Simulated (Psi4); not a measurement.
# C2H2S (ethynethiol) at TPSS/def2-SVPD

Aim: the vertical ionisation energy of C2H2S (ethynethiol) at TPSS/def2-SVPD, from 2 runs. 

Program for the calculation: Psi4 1.11.

## 1. The molecule

C2H2S: 5 atoms, total charge 0, spin state singlet. SMILES: `C#CS`. Geometry: relaxed at PBE0-D4/def2-TZVP.

Bond lengths: C1–C2 1.204 Å, C2–S3 1.679 Å, C1–H4 1.064 Å, S3–H5 1.346 Å. Angles: C1–C2–S3 175.2°, C2–C1–H4 179.3°, C2–S3–H5 96.7°.

## 2. The energy at TPSS/def2-SVPD

Contents of calc.in:

```
memory 1600 mb

molecule geom {
  0 1
  C     -1.196800    -0.342000     0.001900
  C      0.000700    -0.223700     0.026100
  S      1.678900    -0.197600     0.083400
  H     -2.256800    -0.433400    -0.021800
  H      1.823900     1.123100    -0.131000
  symmetry c1
}

set {
  basis def2-SVPD
  puream true
  e_convergence 1e-09
  d_convergence 1e-08
  scf_type pk
  dft_radial_points 99
  dft_spherical_points 590
}

E, wfn = energy('tpss', return_wfn=True)
oeprop(wfn, 'DIPOLE', 'QUADRUPOLE', 'LOWDIN_CHARGES')
```

The run is started by

```bash
$ psi4 -n 1 calc.in calc.out
```

calc.out:

```text
[...]
  Running in c1 symmetry.
[...]
  Nuclear repulsion =   78.999381575899974
[...]
  Multiplicity = 1
[...]
  Nalpha       = 15
  Nbeta        = 15
[...]
    Number of basis functions: 83
[...]
   @RKS iter   1:  -475.11380462463495   -2.26005e-02   8.01974e-03 ADIIS/DIIS
[...]
   @RKS iter  12:  -475.38658887540493   -3.24007e-12   4.54432e-09 DIIS
[...]
    Orbital Energies [Eh]
    ---------------------
    Doubly Occupied:
       1A    -88.392780     2A    -10.027706     3A    -10.009586
       4A     -7.787052     5A     -5.774906     6A     -5.770341
       7A     -5.762969     8A     -0.760392     9A     -0.668189
      10A     -0.502666    11A     -0.451751    12A     -0.371813
      13A     -0.315340    14A     -0.263010    15A     -0.217449
[...]
  @RKS Final Energy:  -475.38658887540493
   => Energetics <=
    Nuclear Repulsion Energy =             78.9993815758999745
    One-Electron Energy =                -809.2194813451779964
    Two-Electron Energy =                 292.0535221519772335
    DFT Exchange-Correlation Energy =     -37.2200112581041580
    Empirical Dispersion Energy =           0.0000000000000000
    VV10 Nonlocal Energy =                  0.0000000000000000
    Total Energy =                       -475.3865888754049251
[...]
 Multipole Moments:
 ------------------------------------------------------------------------------------
     Multipole            Electronic (a.u.)      Nuclear  (a.u.)        Total (a.u.)
 ------------------------------------------------------------------------------------
 L = 1.  Multiply by 2.5417464519 to convert [e a0] to [Debye]
 Dipole X            :          1.5721556           -1.6366175           -0.0644619
 Dipole Y            :         -0.7383400            1.0482953            0.3099552
 Dipole Z            :          0.1805224           -0.2344416           -0.0539192
 Magnitude           :                                                    0.3211462
 L = 2.  Multiply by 1.3450342976 to convert [e a0^2] to [Debye ang]
 Quadrupole XX       :       -192.6524488          177.7755419          -14.8769068
 Quadrupole XY       :        -12.6185790           14.0058465            1.3872676
[...]
```

It took 21 s on 1 thread of Intel Xeon 6975P-C (Granite Rapids), shared host; peak memory 1.1 GiB.

## 3. The doublet cation: energy and forces at UTPSS/def2-SVPD

Contents of input.json:

```json
{
  "schema_name": "qcschema_input",
  "schema_version": 1,
  "molecule": {
    "schema_name": "qcschema_molecule",
    "schema_version": 2,
    "symbols": ["C", "C", "S", "H", "H"],
    "geometry": [-2.26162423, -0.64628633, 0.00359048, 0.00132281, -0.42273173, 0.04932185, 3.17266119, -0.37340988, 0.15760316, -4.26473392, -0.8190073, -0.04119603, 3.44667148, 2.12235141, -0.24755412],
    "molecular_charge": 1,
    "molecular_multiplicity": 2,
    "fix_symmetry": "c1"
  },
  "driver": "gradient",
  "model": {
    "method": "tpss",
    "basis": "def2-SVPD"
  },
  "keywords": {
    "reference": "uks",
    "puream": true,
    "e_convergence": 1e-09,
    "d_convergence": 1e-08,
    "scf_type": "pk",
    "dft_radial_points": 99,
    "dft_spherical_points": 590,
    "maxiter": 100
  }
}
```

The run is started by

```bash
$ psi4 --qcschema input.json -n 1 --memory 1600MB
```

stdout:

```text
[...]
  Running in c1 symmetry.
[...]
  Nuclear repulsion =   78.999381590977592
[...]
  Multiplicity = 2
[...]
  Nalpha       = 15
  Nbeta        = 14
[...]
    Number of basis functions: 83
[...]
   @UKS iter   1:  -474.78499128874449    3.06212e-01   7.59782e-03 ADIIS/DIIS
[...]
   @UKS iter  16:  -475.04858817338391   -8.52651e-13   1.94113e-09 DIIS
[...]
   @S^2 Observed:                7.586911801E-01
[...]
    Orbital Energies [Eh]
    ---------------------
    Alpha Occupied:
       1A    -88.694855     2A    -10.307470     3A    -10.304301
       4A     -8.085670     5A     -6.071270     6A     -6.069618
       7A     -6.065849     8A     -1.041401     9A     -0.957052
      10A     -0.761026    11A     -0.715815    12A     -0.637504
      13A     -0.600887    14A     -0.528428    15A     -0.510550
    Alpha Virtual:
      16A     -0.285916    17A     -0.260804    18A     -0.235592
      19A     -0.216041    20A     -0.142682    21A     -0.119571
      22A     -0.104380    23A     -0.103602    24A     -0.094078
      25A     -0.088652    26A     -0.054448    27A     -0.034088
[...]
  @UKS Final Energy:  -475.04858817338391
   => Energetics <=
    Nuclear Repulsion Energy =             78.9993815909775918
    One-Electron Energy =                -800.8244387386741892
    Two-Electron Energy =                 283.6913204382095728
    DFT Exchange-Correlation Energy =     -36.9148514638968379
    Empirical Dispersion Energy =           0.0000000000000000
    VV10 Nonlocal Energy =                  0.0000000000000000
    Total Energy =                       -475.0485881733839051
[...]
 Multipole Moments:
 ------------------------------------------------------------------------------------
     Multipole            Electronic (a.u.)      Nuclear  (a.u.)        Total (a.u.)
 ------------------------------------------------------------------------------------
 L = 1.  Multiply by 2.5417464519 to convert [e a0] to [Debye]
 Dipole X            :          1.1782820           -1.6366175           -0.4583356
 Dipole Y            :         -0.6532970            1.0482953            0.3949982
 Dipole Z            :          0.1519258           -0.2344416           -0.0825158
 Magnitude           :                                                    0.6106586
[...]
  -Total Gradient:
     Atom            X                  Y                   Z
    ------   -----------------  -----------------  -----------------
       1        0.058989671098     0.005987462070     0.001169592474
       2       -0.093491385152    -0.008007113648    -0.002100412845
       3        0.021468403569     0.013866150618    -0.001517090038
       4        0.014648126262     0.001510202599     0.000284864648
       5       -0.001612145909    -0.013356979024     0.002163192363
[...]
```

The result, in JSON:

```text
{
 "driver": "gradient",
 "model": {
  "method": "tpss",
  "basis": "def2-SVPD"
 },
 "success": true,
 "return_result": [0.05898967109830927, 0.005987462070144785, 0.0011695924739608754, -0.09349138515163469, -0.008007113648313212, -0.0021004128447610817, 0.02146840356877555, 0.013866150618147971, -0.0015170900379622293, 0.01464812626220488, 0.0015102025990074673, 0.0002848646478763534, -0.0016121459089064177, -0.013356979024293003, 0.002163192363122575],
 "properties": {
  "calcinfo_nbasis": 83,
  "calcinfo_nmo": 83,
  "calcinfo_nalpha": 15,
  "calcinfo_nbeta": 14,
  "calcinfo_natom": 5,
  "nuclear_repulsion_energy": 78.99938159097759,
  "return_energy": -475.0485881733839,
  "return_gradient": [0.05898967109830927, 0.005987462070144785, 0.0011695924739608754, -0.09349138515163469, -0.008007113648313212, -0.0021004128447610817, 0.02146840356877555, 0.013866150618147971, -0.0015170900379622293, 0.01464812626220488, 0.0015102025990074673, 0.0002848646478763534, -0.0016121459089064177, -0.013356979024293003, 0.002163192363122575],
  "scf_one_electron_energy": -800.8244387386742,
  "scf_two_electron_energy": 283.6913204382096,
  "scf_xc_energy": -36.91485146389684,
  "scf_dipole_moment": [-0.458335586681089, 0.39499822972659004, -0.08251578673622662],
  "scf_total_energy": -475.0485881733839,
  "scf_total_gradient": [0.05898967109830927, 0.005987462070144785, 0.0011695924739608754, -0.09349138515163469, -0.008007113648313212, -0.0021004128447610817, 0.02146840356877555, 0.013866150618147971, -0.0015170900379622293, 0.01464812626220488, 0.0015102025990074673, 0.0002848646478763534, -0.0016121459089064177, -0.013356979024293003, 0.002163192363122575],
  "scf_iterations": 16
 }
}
```

It took 41 s on 1 thread of Intel Xeon 6975P-C (Granite Rapids), shared host; peak memory 1.1 GiB.

## 4. Summary of results

Level: TPSS/def2-SVPD.

| quantity | value |
| --- | --- |
| singlet C2H2S: total energy | -475.38659 Eh |
| singlet C2H2S: dipole moment | 0.82 D |
| singlet C2H2S: HOMO energy | -5.92 eV |
| singlet C2H2S: LUMO energy | -1.09 eV |
| singlet C2H2S: HOMO–LUMO gap | 4.82 eV |
| doublet cation: total energy | -475.04859 Eh |
| doublet cation: HOMO energy (highest over α and β) | -13.89 eV |
| doublet cation: LUMO energy (lowest over α and β) | -12.50 eV |
| doublet cation: ⟨S²⟩ | 0.759 |
| doublet cation: largest force on an atom | 4.826 eV/Å |
| vertical ionisation energy (to the doublet cation) | 9.197 eV |

In words: Removing an electron at fixed nuclei costs 9.20 eV (212 kcal/mol). −ε(HOMO) before ionisation, 5.92 eV, is 3.28 eV below this ionisation energy.
